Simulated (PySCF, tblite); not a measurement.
# C3H3NO2: Lewis adducts, NMR shifts

Wanted: Lewis adducts, NMR shifts for C3H3NO2 (`N#CCOC=O`).

Programs: tblite 0.8.0 and PySCF 2.14.0, with routines of our own; each step states its level. All values are computed. Atoms count from 0.

## Step 1: The starting structure

9 atoms, charge 0, multiplicity 1; geometry from: start built from the parent or by distance geometry.

## Step 2: Geometry optimisation with GFN2-xTB

What the job is given:

```
{"job": {"kind": "relax", "xc": "GFN2-xTB", "basis": "xTB"}, "charge": 0, "multiplicity": 1}
N     -2.182600     1.452300    -0.589700
C     -1.519800     0.568700    -0.350400
C     -0.630900    -0.600100    -0.018300
O      0.650000    -0.436200    -0.641100
C      1.535900     0.243800     0.139400
O      1.323300     0.716200     1.225200
H     -0.572200    -0.760500     1.047200
H     -1.078500    -1.490000    -0.444400
H      2.501800     0.317700    -0.418300
```

Run with:

```console
> OMP_NUM_THREADS=1 python redox_run.py task.json out
```

One launch serves the whole session: the jobs run in the order shown.

Standard output:

```text
step      E/eV     max force
  0    -515.53486    2.848
  1    -515.50352    5.361
  2    -515.64213    0.547
  3    -515.64952    0.644
  4    -515.65651    0.289
  5    -515.66255    0.214
  6    -515.66522    0.117
  7    -515.66608    0.074
  8    -515.66648    0.053
  9    -515.66669    0.048
 10    -515.66690    0.044
 11    -515.66708    0.031
 12    -515.66720    0.033
 13    -515.66730    0.028
 14    -515.66739    0.030
 15    -515.66746    0.026
 16    -515.66750    0.019
 17    -515.66752    0.014
 18    -515.66755    0.016
 19    -515.66758    0.017
 20    -515.66761    0.020
 21    -515.66765    0.019
 22    -515.66770    0.023
 23    -515.66778    0.034
 24    -515.66791    0.041
 25    -515.66811    0.060
 26    -515.66838    0.074
 27    -515.66870    0.064
 28    -515.66899    0.047
 29    -515.66919    0.034
 30    -515.66933    0.032
 31    -515.66945    0.040
 32    -515.66964    0.055
 33    -515.66984    0.135
 34    -515.67018    0.051
 35    -515.67045    0.045
 36    -515.67069    0.055
 37    -515.67087    0.055
 38    -515.67117    0.061
 39    -515.67114    0.190
 40    -515.67147    0.030
 41    -515.67154    0.026
 42    -515.67164    0.028
 43    -515.67172    0.030
 44    -515.67184    0.029
 45    -515.67194    0.025
 46    -515.67204    0.037
 47    -515.67214    0.031
 48    -515.67223    0.034
 49    -515.67229    0.020
 50    -515.67233    0.026
 51    -515.67236    0.029
 52    -515.67240    0.031
 53    -515.67244    0.027
 54    -515.67248    0.020
 55    -515.67252    0.021
 56    -515.67254    0.018
 57    -515.67256    0.011
 58    -515.67257    0.007
```

Step by step: (not every step is listed) (the energy doesn't fall at every step)

| step | energy from step 0 (eV) | largest force (eV/Å) |
| --- | --- | --- |
| 0 | 0.0000 | 2.8480 |
| 1 | 0.0313 | 5.3607 |
| 2 | -0.1073 | 0.5474 |
| 3 | -0.1147 | 0.6440 |
| 4 | -0.1217 | 0.2887 |
| 5 | -0.1277 | 0.2137 |
| 6 | -0.1304 | 0.1169 |
| 7 | -0.1312 | 0.0744 |
| 8 | -0.1316 | 0.0529 |
| 12 | -0.1323 | 0.0326 |
| 16 | -0.1326 | 0.0188 |
| 20 | -0.1327 | 0.0196 |
| 24 | -0.1331 | 0.0414 |
| 28 | -0.1341 | 0.0468 |
| 32 | -0.1348 | 0.0549 |
| 36 | -0.1358 | 0.0554 |
| 40 | -0.1366 | 0.0297 |
| 44 | -0.1370 | 0.0293 |
| 48 | -0.1374 | 0.0338 |
| 52 | -0.1375 | 0.0309 |
| 53 | -0.1376 | 0.0273 |
| 54 | -0.1376 | 0.0205 |
| 55 | -0.1377 | 0.0208 |
| 56 | -0.1377 | 0.0184 |
| 57 | -0.1377 | 0.0107 |
| 58 | -0.1377 | 0.0071 |

Close pairs (by a distance rule), those that changed most:

| bond | before (Å) | after (Å) | change (Å) |
| --- | --- | --- | --- |
| C1–C2 | 1.505 | 1.449 | -0.056 |
| O3–C4 | 1.362 | 1.326 | -0.037 |
| C2–H6 | 1.079 | 1.100 | +0.020 |
| C4–H8 | 1.118 | 1.101 | -0.017 |
| C2–H7 | 1.083 | 1.095 | +0.012 |
| N0–C1 | 1.130 | 1.141 | +0.011 |
| C4–O5 | 1.203 | 1.193 | -0.010 |
| C2–O3 | 1.434 | 1.431 | -0.002 |

The next job starts from the end point, and lists it.

## Step 3: Infrared spectrum with GFN2-xTB

What the job is given:

```
{"job": {"kind": "ir", "xc": "GFN2-xTB", "basis": "xTB"}, "charge": 0, "multiplicity": 1}
N     -2.354232     1.332432    -0.707526
C     -1.611903     0.519910    -0.405602
C     -0.656364    -0.503187    -0.030373
O      0.617685    -0.249814    -0.631685
C      1.585182     0.187988     0.162382
O      1.511124     0.372308     1.338363
H     -0.547736    -0.512375     1.063764
H     -1.003967    -1.477733    -0.389656
H      2.487335     0.342457    -0.450026
```

Standard output:

```text
mode    cm-1     km/mol
  1      28.3      6.33
  2     174.0      6.83
  3     284.7     25.29
  4     355.0     28.51
  5     366.9      3.14
  6     567.4      6.89
  7     726.4     14.02
  8     906.1     16.66
  9     944.4      6.95
 10     967.3     13.92
 11    1005.0     14.68
 12    1126.4    185.01
 13    1188.6     45.33
 14    1278.8     18.09
 15    1335.0     29.54
 16    1371.2     15.24
 17    1795.4    484.68
 18    2416.2    135.98
 19    2856.0     67.90
 20    2898.9      5.64
 21    2943.9      2.17
ZPE 152.740  H(298)-E 170.930  G(298)-E 74.420 kJ/mol  S 323.70 J/(mol K)
```

The strongest bands and the atoms that carry them (share of the mass-weighted mode):

| cm⁻¹ | km/mol | atoms |
| --- | --- | --- |
| 285 | 25.3 | O5 39 %, C2 21 %, H6 10 % |
| 355 | 28.5 | O3 28 %, H8 22 %, C4 19 %, C1 16 % |
| 1126 | 185.0 | O3 35 %, C4 30 %, H7 13 %, H6 10 % |
| 1189 | 45.3 | H6 37 %, H7 28 %, O3 23 % |
| 1335 | 29.5 | H8 86 % |
| 1795 | 484.7 | C4 59 %, O5 39 % |
| 2416 | 136.0 | C1 60 %, N0 40 % |
| 2856 | 67.9 | H8 93 % |

## Step 4: Optimising the geometry at PBE0-D3(BJ)/ma-def2-SVP

The job, as its differences from that of step 3:

```diff
@@ -1,2 +1,2 @@
-{"job": {"kind": "ir", "xc": "GFN2-xTB", "basis": "xTB"}, "charge": 0, "multiplicity": 1}
+{"job": {"xc": "PBE0", "basis": "ma-def2-SVP", "d3": "d3bj", "grid": 1, "kind": "geom"}, "charge": 0, "multiplicity": 1}
 N     -2.354232     1.332432    -0.707526
```

Standard output:

```text
step   0  E = -320.71104023  max force = 0.026447
step   1  E = -320.71212151  max force = 0.003503
step   2  E = -320.71217003  max force = 0.000678
step   3  E = -320.71220247  max force = 0.001027
step   4  E = -320.71234735  max force = 0.002224
step   5  E = -320.71199311  max force = 0.002536
step   6  E = -320.71232653  max force = 0.001869
step   7  E = -320.71239322  max force = 0.000500
step   8  E = -320.71239925  max force = 0.000170
optimisation converged
```

It took 37 s on 1 thread of Intel Xeon Platinum 8488C, shared host.

Relaxation path: (the energy doesn't fall at every step)

| step | energy from step 0 (eV) | largest force component (eV/Å) |
| --- | --- | --- |
| 0 | 0.0000 | 1.3600 |
| 1 | -0.0294 | 0.1801 |
| 2 | -0.0307 | 0.0349 |
| 3 | -0.0316 | 0.0528 |
| 4 | -0.0356 | 0.1144 |
| 5 | -0.0259 | 0.1304 |
| 6 | -0.0350 | 0.0961 |
| 7 | -0.0368 | 0.0257 |
| 8 | -0.0370 | 0.0087 |

Distances of close pairs at the start and the end, largest changes first:

| bond | before (Å) | after (Å) | change (Å) |
| --- | --- | --- | --- |
| O3–C4 | 1.326 | 1.342 | +0.016 |
| C1–C2 | 1.449 | 1.464 | +0.015 |
| N0–C1 | 1.141 | 1.156 | +0.015 |
| C2–O3 | 1.431 | 1.418 | -0.014 |
| C4–H8 | 1.101 | 1.107 | +0.006 |
| C2–H7 | 1.095 | 1.098 | +0.003 |
| C4–O5 | 1.193 | 1.195 | +0.002 |
| C2–H6 | 1.100 | 1.101 | +0.002 |

The final coordinates are the input of the step that follows.

| at the end point | value |
| --- | --- |
| point group (found at 0.08 Å tolerance) | C1 |
| rotational constants (GHz, main isotopes) | 7.986, 2.490, 2.147 |
| dipole moment (D) | 3.96 |

## Step 5: Harmonic vibrations (C₃H₃NO₂): PBE0-D3(BJ)/ma-def2-SVP

What the job is given:

```
{"job": {"xc": "PBE0", "basis": "ma-def2-SVP", "d3": "d3bj", "grid": 2, "kind": "hessian"}, "charge": 0, "multiplicity": 1}
N     -2.306389     1.262320    -0.544792
C     -1.539696     0.428385    -0.314872
C     -0.589316    -0.649401    -0.033763
O      0.684612    -0.395094    -0.601641
C      1.514009     0.375008     0.119128
O      1.259397     0.846216     1.186883
H     -0.512411    -0.781299     1.056775
H     -0.954085    -1.578927    -0.491463
H      2.468199     0.493586    -0.430371
```

Standard output:

```text
coarse grid: 8352 points
cycle   1  E = -320.5001461605  dE =  9.929e-01  |g| = 8.702e-01  |ddm| = 3.786e+00
cycle   2  E = -319.9772221005  dE =  5.229e-01  |g| = 1.820e+00  |ddm| = 2.936e+00
cycle   3  E = -320.6454114583  dE = -6.682e-01  |g| = 2.563e-01  |ddm| = 2.126e+00
cycle   4  E = -320.6568243357  dE = -1.141e-02  |g| = 8.677e-02  |ddm| = 2.997e-01
cycle   5  E = -320.6582254513  dE = -1.401e-03  |g| = 1.727e-02  |ddm| = 8.090e-02
cycle   6  E = -320.6582609645  dE = -3.551e-05  |g| = 1.145e-02  |ddm| = 2.823e-02
cycle   7  E = -320.6582877412  dE = -2.678e-05  |g| = 2.193e-03  |ddm| = 1.048e-02
cycle   8  E = -320.6582887536  dE = -1.012e-06  |g| = 4.609e-04  |ddm| = 3.166e-03
final grid: 83152 points
cycle   9  E = -320.7124124775  dE = -7.733e-06  |g| = 1.063e-02  |ddm| = 3.993e-02
cycle  10  E = -320.7123832946  dE =  2.918e-05  |g| = 1.654e-02  |ddm| = 2.278e-02
cycle  11  E = -320.7124331671  dE = -4.987e-05  |g| = 1.754e-03  |ddm| = 1.415e-02
cycle  12  E = -320.7124337608  dE = -5.937e-07  |g| = 3.836e-04  |ddm| = 1.882e-03
cycle  13  E = -320.7124337904  dE = -2.963e-08  |g| = 8.568e-05  |ddm| = 4.464e-04
cycle  14  E = -320.7124337912  dE = -7.506e-10  |g| = 6.272e-05  |ddm| = 1.145e-04
cycle  15  E = -320.7124337919  dE = -7.943e-10  |g| = 1.653e-05  |ddm| = 6.956e-05
cycle  16  E = -320.7124337920  dE = -6.037e-11  |g| = 2.759e-06  |ddm| = 1.929e-05
converged SCF energy = -320.7124337920

mode    cm-1
  1      46.1
  2     182.5
  3     301.3
  4     347.1
  5     356.4
  6     589.9
  7     779.4
  8     941.9
  9    1009.4
 10    1026.9
 11    1042.1
 12    1215.1
 13    1303.9
 14    1380.2
 15    1392.5
 16    1430.5
 17    1875.0
 18    2415.8
 19    3098.8
 20    3103.9
 21    3174.4
ZPE 161.574  H(298)-E 179.407  G(298)-E 83.867 kJ/mol  S 320.44 J/(mol K)
```

Run time: 2.6 min. Hardware: 1 thread of Intel Xeon Platinum 8488C, shared host; peak memory 1.8 GiB.

Zero-point energy 161.57 kJ/mol (xTB gave 152.74).

## Step 6: Single point (C3H3NO2): wB97X-D3(BJ)/ma-def2-TZVP

Geometry: PBE0-D3(BJ)/ma-def2-SVP.

The job, as its differences from that of step 5:

```diff
@@ -1,2 +1,2 @@
-{"job": {"xc": "PBE0", "basis": "ma-def2-SVP", "d3": "d3bj", "grid": 2, "kind": "hessian"}, "charge": 0, "multiplicity": 1}
+{"job": {"kind": "sp", "xc": "wB97X", "basis": "ma-def2-TZVP", "d3": "d3bj", "grid": 2}, "charge": 0, "multiplicity": 1}
 N     -2.306389     1.262320    -0.544792
```

Standard output:

```text
coarse grid: 8352 points
cycle   1  E = -321.2927205285  dE =  1.153e+00  |g| = 1.035e+00  |ddm| = 2.400e+00
cycle   2  E = -321.1372300458  dE =  1.555e-01  |g| = 1.455e+00  |ddm| = 1.679e+00
cycle   3  E = -321.5150288955  dE = -3.778e-01  |g| = 1.426e-01  |ddm| = 9.477e-01
cycle   4  E = -321.5177773098  dE = -2.748e-03  |g| = 7.501e-02  |ddm| = 1.164e-01
cycle   5  E = -321.5187966223  dE = -1.019e-03  |g| = 1.086e-02  |ddm| = 6.532e-02
cycle   6  E = -321.5188289685  dE = -3.235e-05  |g| = 4.033e-03  |ddm| = 1.826e-02
cycle   7  E = -321.5188340867  dE = -5.118e-06  |g| = 1.935e-03  |ddm| = 7.492e-03
final grid: 83152 points
cycle   8  E = -321.5123108750  dE = -3.867e-05  |g| = 6.539e-03  |ddm| = 6.951e-02
cycle   9  E = -321.5123089913  dE =  1.884e-06  |g| = 7.380e-03  |ddm| = 8.982e-03
cycle  10  E = -321.5123174564  dE = -8.465e-06  |g| = 6.373e-04  |ddm| = 4.047e-03
cycle  11  E = -321.5123175110  dE = -5.455e-08  |g| = 3.954e-04  |ddm| = 6.265e-04
cycle  12  E = -321.5123175404  dE = -2.944e-08  |g| = 6.077e-05  |ddm| = 3.190e-04
cycle  13  E = -321.5123175415  dE = -1.048e-09  |g| = 2.572e-05  |ddm| = 9.628e-05
converged SCF energy = -321.5123175415
```

Wall time 9.7 s (1 thread of Intel Xeon Platinum 8488C, shared host); peak memory 0.96 GiB.

## Step 7: Optimising the geometry with GFN2-xTB

This step treats C₃H₄NO₂−, `N#CCOC[O-]`.

What the job is given:

```
{"job": {"kind": "relax", "xc": "GFN2-xTB", "basis": "xTB"}, "charge": -1, "multiplicity": 1}
N     -2.290100     1.256200    -0.550100
C     -1.550400     0.437000    -0.337900
C     -0.571900    -0.657000    -0.030600
O      0.682100    -0.380500    -0.622200
C      1.510800     0.371200     0.130500
O      1.248400     0.844500     1.178100
H     -0.512000    -0.775500     1.045800
H     -0.942600    -1.569900    -0.486400
H      2.477200     0.486700    -0.431600
H      1.901900    -0.442800     0.751500
```

Standard output:

```text
step      E/eV     max force
  0    -531.00813   16.061
  1    -532.88397    9.300
  2    -533.34298   13.839
  3    -534.32301    2.922
  4    -534.62880    2.248
  5    -534.74530    1.085
  6    -534.78511    0.538
  7    -534.79213    0.291
  8    -534.79655    0.158
  9    -534.79878    0.202
 10    -534.80046    0.148
 11    -534.80231    0.198
 12    -534.80481    0.208
 13    -534.80740    0.185
 14    -534.80930    0.122
 15    -534.81061    0.120
 16    -534.81219    0.182
 17    -534.81442    0.231
 18    -534.81704    0.265
 19    -534.81944    0.186
 20    -534.82139    0.108
 21    -534.82333    0.171
 22    -534.82587    0.248
 23    -534.82954    0.266
 24    -534.83520    0.287
 25    -534.84440    0.376
 26    -534.85905    0.488
 27    -534.88257    0.586
 28    -534.90451    0.736
 29    -534.86621    1.529
 30    -534.93404    0.605
 31    -534.94532    0.280
 32    -534.97447    0.627
 33    -534.98777    0.649
 34    -535.01247    0.270
 35    -535.02021    0.205
 36    -535.02680    0.300
 37    -535.02957    0.355
 38    -535.03302    0.225
 39    -535.03547    0.143
 40    -535.03705    0.095
 41    -535.03778    0.081
 42    -535.03865    0.083
 43    -535.03930    0.081
 44    -535.03982    0.063
 45    -535.04017    0.053
 46    -535.04049    0.056
 47    -535.04077    0.046
 48    -535.04097    0.041
 49    -535.04111    0.035
 50    -535.04125    0.028
 51    -535.04138    0.034
 52    -535.04147    0.046
 53    -535.04152    0.028
 54    -535.04154    0.015
 55    -535.04156    0.013
 56    -535.04157    0.017
 57    -535.04158    0.016
 58    -535.04159    0.011
 59    -535.04160    0.011
 60    -535.04162    0.022
 61    -535.04165    0.039
 62    -535.04171    0.060
 63    -535.04181    0.072
 64    -535.04196    0.069
 65    -535.04215    0.045
 66    -535.04232    0.039
 67    -535.04243    0.028
 68    -535.04249    0.024
 69    -535.04253    0.014
 70    -535.04255    0.015
 71    -535.04257    0.014
 72    -535.04258    0.013
 73    -535.04258    0.005
```

Along the way: (not every step is listed)

| step | energy from step 0 (eV) | largest force (eV/Å) |
| --- | --- | --- |
| 0 | 0.0000 | 16.0609 |
| 1 | -1.8758 | 9.3003 |
| 2 | -2.3348 | 13.8387 |
| 3 | -3.3149 | 2.9222 |
| 4 | -3.6207 | 2.2476 |
| 5 | -3.7372 | 1.0848 |
| 6 | -3.7770 | 0.5380 |
| 7 | -3.7840 | 0.2914 |
| 8 | -3.7884 | 0.1582 |
| 14 | -3.8012 | 0.1220 |
| 20 | -3.8133 | 0.1085 |
| 26 | -3.8509 | 0.4881 |
| 32 | -3.9663 | 0.6270 |
| 38 | -4.0249 | 0.2251 |
| 44 | -4.0317 | 0.0633 |
| 50 | -4.0331 | 0.0284 |
| 56 | -4.0334 | 0.0171 |
| 62 | -4.0336 | 0.0595 |
| 68 | -4.0344 | 0.0240 |
| 69 | -4.0344 | 0.0142 |
| 70 | -4.0344 | 0.0148 |
| 71 | -4.0344 | 0.0137 |
| 72 | -4.0344 | 0.0130 |
| 73 | -4.0344 | 0.0049 |

Close pairs (by a distance rule), those that changed most:

| bond | before (Å) | after (Å) | change (Å) |
| --- | --- | --- | --- |
| O3–C4 | 1.348 | 1.561 | +0.213 |
| C4–O5 | 1.179 | 1.273 | +0.094 |
| C1–C2 | 1.500 | 1.433 | -0.066 |
| C2–H6 | 1.085 | 1.137 | +0.052 |
| C4–H9 | 1.096 | 1.128 | +0.032 |
| C2–O3 | 1.414 | 1.385 | -0.029 |
| N0–C1 | 1.124 | 1.150 | +0.026 |
| C2–H7 | 1.086 | 1.108 | +0.022 |

The end geometry stands in the next job.

## Step 8: Harmonic vibrations with GFN2-xTB

What the job is given:

```
{"job": {"kind": "ir", "xc": "GFN2-xTB", "basis": "xTB"}, "charge": -1, "multiplicity": 1}
N     -2.470558     1.056147    -1.035052
C     -1.647497     0.401238    -0.569045
C     -0.637387    -0.441454    -0.000349
O      0.578129    -0.378490    -0.661425
C      1.701155     0.063718     0.328598
O      1.290389     0.246699     1.519511
H     -0.383651    -0.093792     1.052062
H     -1.027547    -1.477033     0.050969
H      2.109047     0.966197    -0.210532
H      2.441284    -0.773285     0.172266
```

Standard output:

```text
mode    cm-1     km/mol
  1      66.5      1.88
  2     106.3     16.99
  3     191.7     19.08
  4     338.0     53.76
  5     402.5      5.19
  6     517.5    140.34
  7     590.4     37.80
  8     662.6     85.94
  9     947.3      1.34
 10     958.9      1.05
 11    1058.9     46.84
 12    1078.3      7.21
 13    1173.1    325.36
 14    1219.7     18.40
 15    1268.8     44.76
 16    1328.6     96.21
 17    1366.5    116.88
 18    1393.9    145.17
 19    1530.1    140.68
 20    2345.9    663.72
 21    2407.4    428.11
 22    2443.2    147.64
 23    2565.8    313.97
 24    2748.9    135.51
ZPE 171.729  H(298)-E 190.852  G(298)-E 92.595 kJ/mol  S 329.55 J/(mol K)
```

The strongest bands and the atoms that carry them (share of the mass-weighted mode):

| cm⁻¹ | km/mol | atoms |
| --- | --- | --- |
| 518 | 140.3 | O3 32 %, C1 28 %, C4 22 % |
| 1173 | 325.4 | H6 60 %, O3 13 %, H7 11 % |
| 1394 | 145.2 | H6 35 %, C4 20 %, O5 20 %, H7 16 % |
| 1530 | 140.7 | H8 42 %, H9 42 %, C4 14 % |
| 2346 | 663.7 | C1 52 %, N0 34 %, H6 11 % |
| 2407 | 428.1 | H9 49 %, H8 43 % |
| 2443 | 147.6 | H6 81 % |
| 2566 | 314.0 | H8 50 %, H9 45 % |

## Step 9: Geometry optimisation at PBE0-D3(BJ)/ma-def2-SVP

This step treats C₃H₄NO₂−, `N#CCOC[O-]`.

The job, as its differences from that of step 8:

```diff
@@ -1,2 +1,2 @@
-{"job": {"kind": "ir", "xc": "GFN2-xTB", "basis": "xTB"}, "charge": -1, "multiplicity": 1}
+{"job": {"xc": "PBE0", "basis": "ma-def2-SVP", "d3": "d3bj", "grid": 1, "kind": "geom"}, "charge": -1, "multiplicity": 1}
 N     -2.470558     1.056147    -1.035052
```

Standard output:

```text
step   0  E = -321.33095748  max force = 0.023332
step   1  E = -321.33322132  max force = 0.006197
step   2  E = -321.33335319  max force = 0.002708
step   3  E = -321.33339894  max force = 0.000727
step   4  E = -321.33346729  max force = 0.003483
step   5  E = -321.33350867  max force = 0.002468
step   6  E = -321.33349678  max force = 0.002272
step   7  E = -321.33355386  max force = 0.000260
step   8  E = -321.33355869  max force = 0.000220
optimisation converged
```

Run time: 42 s. Hardware: 1 thread of Intel Xeon Platinum 8488C, shared host; peak memory 0.51 GiB.

Step by step:

| step | energy from step 0 (eV) | largest force component (eV/Å) |
| --- | --- | --- |
| 0 | 0.0000 | 1.1998 |
| 1 | -0.0616 | 0.3187 |
| 2 | -0.0652 | 0.1393 |
| 3 | -0.0664 | 0.0374 |
| 4 | -0.0683 | 0.1791 |
| 5 | -0.0694 | 0.1269 |
| 6 | -0.0691 | 0.1168 |
| 7 | -0.0707 | 0.0134 |
| 8 | -0.0708 | 0.0113 |

Close pairs (by a distance rule), those that changed most:

| bond | before (Å) | after (Å) | change (Å) |
| --- | --- | --- | --- |
| C1–C2 | 1.433 | 1.480 | +0.047 |
| O3–C4 | 1.561 | 1.594 | +0.033 |
| C2–H6 | 1.137 | 1.119 | -0.018 |
| C2–O3 | 1.385 | 1.368 | -0.018 |
| N0–C1 | 1.150 | 1.161 | +0.011 |
| C4–O5 | 1.273 | 1.278 | +0.005 |
| C4–H9 | 1.128 | 1.125 | -0.003 |
| C2–H7 | 1.108 | 1.110 | +0.002 |

The end geometry stands in the next job.

| at the end point | value |
| --- | --- |
| point group (found at 0.08 Å tolerance) | C1 |
| rotational constants (GHz, main isotopes) | 9.485, 1.926, 1.836 |

## Step 10: Harmonic vibrations (C₃H₄NO₂−): PBE0-D3(BJ)/ma-def2-SVP

What the job is given:

```
{"job": {"xc": "PBE0", "basis": "ma-def2-SVP", "d3": "d3bj", "grid": 2, "kind": "hessian"}, "charge": -1, "multiplicity": 1}
N     -2.363566     1.081730    -1.072933
C     -1.588838     0.378840    -0.568730
C     -0.623322    -0.549891     0.060576
O      0.593420    -0.592379    -0.562266
C      1.708500     0.148484     0.303283
O      1.434200     0.202330     1.550168
H     -0.469734    -0.230717     1.121725
H     -1.119506    -1.543045     0.075036
H      1.771844     1.131276    -0.249815
H      2.577438    -0.488662    -0.019845
```

Standard output:

```text
coarse grid: 8976 points
cycle   1  E = -321.0716122041  dE =  6.903e-01  |g| = 9.896e-01  |ddm| = 3.829e+00
cycle   2  E = -318.6578473670  dE =  2.414e+00  |g| = 2.721e+00  |ddm| = 5.669e+02
cycle   3  E = -321.1816453360  dE = -2.524e+00  |g| = 6.396e-01  |ddm| = 5.659e+02
cycle   4  E = -321.2693999311  dE = -8.775e-02  |g| = 1.935e-01  |ddm| = 1.388e+00
cycle   5  E = -321.2756282037  dE = -6.228e-03  |g| = 1.233e-01  |ddm| = 5.830e-01
cycle   6  E = -321.2784236769  dE = -2.795e-03  |g| = 4.509e-02  |ddm| = 2.225e-01
cycle   7  E = -321.2787833628  dE = -3.597e-04  |g| = 1.941e-02  |ddm| = 5.278e-02
cycle   8  E = -321.2788650393  dE = -8.168e-05  |g| = 3.080e-03  |ddm| = 3.568e-02
cycle   9  E = -321.2788672918  dE = -2.253e-06  |g| = 6.073e-04  |ddm| = 5.282e-03
final grid: 88520 points
cycle  10  E = -321.3335750363  dE = -9.734e-06  |g| = 1.054e-02  |ddm| = 6.726e-02
cycle  11  E = -321.3335424094  dE =  3.263e-05  |g| = 1.688e-02  |ddm| = 3.578e-02
cycle  12  E = -321.3335960889  dE = -5.368e-05  |g| = 1.279e-03  |ddm| = 2.692e-02
cycle  13  E = -321.3335964501  dE = -3.612e-07  |g| = 3.794e-04  |ddm| = 2.517e-03
cycle  14  E = -321.3335964761  dE = -2.597e-08  |g| = 1.464e-04  |ddm| = 5.561e-04
cycle  15  E = -321.3335964802  dE = -4.133e-09  |g| = 5.192e-05  |ddm| = 2.325e-04
cycle  16  E = -321.3335964808  dE = -5.149e-10  |g| = 1.916e-05  |ddm| = 9.604e-05
cycle  17  E = -321.3335964808  dE = -7.219e-11  |g| = 3.630e-06  |ddm| = 3.141e-05
converged SCF energy = -321.3335964808

mode    cm-1
  1      64.5
  2      89.5
  3     232.1
  4     289.2
  5     376.2
  6     461.1
  7     591.6
  8     687.5
  9     900.4
 10    1009.9
 11    1091.5
 12    1144.2
 13    1229.8
 14    1244.2
 15    1326.6
 16    1364.9
 17    1403.4
 18    1423.5
 19    1547.7
 20    2351.6
 21    2744.4
 22    2799.1
 23    2908.3
 24    2992.5
ZPE 181.076  H(298)-E 200.386  G(298)-E 101.704 kJ/mol  S 330.98 J/(mol K)
```

Wall time 3.1 min (1 thread of Intel Xeon Platinum 8488C, shared host); peak memory 1.8 GiB.

Zero-point energy 181.08 kJ/mol (xTB gave 171.73).

[end of part 1 of 3]
